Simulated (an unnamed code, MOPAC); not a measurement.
One group Y is varied and pulled off as a radical: adamantane-like cage (HGe)3(YGe)O6. Gas-phase values, no solvent. Each species was relaxed from one start; no search for lower structures was made at this level. Strings in code marks are SMILES.

Quantity: electronic energy of homolysis of the metal–ligand bond (relaxed doublet parts, no counterpoise, zero-point or spin–orbit term), in kcal/mol. Semi-empirical values (MOPAC) are differences of heats of formation. In def2-SVP and cc-pVDZ the basis set superposition error makes bonds too strong.

Level 1: PBE-D3(BJ)/def2-SVP // PBE0-D3(BJ)/def2-SVP (unnamed code)
Level 2: AM1 // PBE0-D3(BJ)/def2-SVP (MOPAC)
Level 3: PM3 // PBE0-D3(BJ)/def2-SVP (MOPAC)
Level 4: PM6 // PBE0-D3(BJ)/def2-SVP (MOPAC)

| species | level 1 | level 2 | level 3 | level 4 |
|---|---|---|---|---|
| isopropyl: adamantane-like cage (HGe)3(isopropylGe)O6 | 81.0 | 37.0 | 33.7 | 52.0 |
| trifluoromethyl: adamantane-like cage (HGe)3(trifluoromethylGe)O6 | 76.2 | 21.2 | 29.8 | 59.5 |
| cyclopentyl: adamantane-like cage (HGe)3(cyclopentylGe)O6 | 79.8 | 36.7 | 31.5 | 52.7 |
| but-3-enyl: adamantane-like cage (HGe)3(but-3-enylGe)O6 | 85.5 | 41.9 | 41.3 | 57.9 |
| 2,2,2-trifluoroethyl: adamantane-like cage (HGe)3(2,2,2-trifluoroethylGe)O6 | 86.3 | 43.3 | 38.1 | 60.9 |
| n-butyl: adamantane-like cage (HGe)3(n-butylGe)O6 | 85.2 | 40.7 | 40.2 | 57.0 |
| ethyl: adamantane-like cage (HGe)3(ethylGe)O6 | 84.8 | 41.5 | 41.0 | 57.5 |
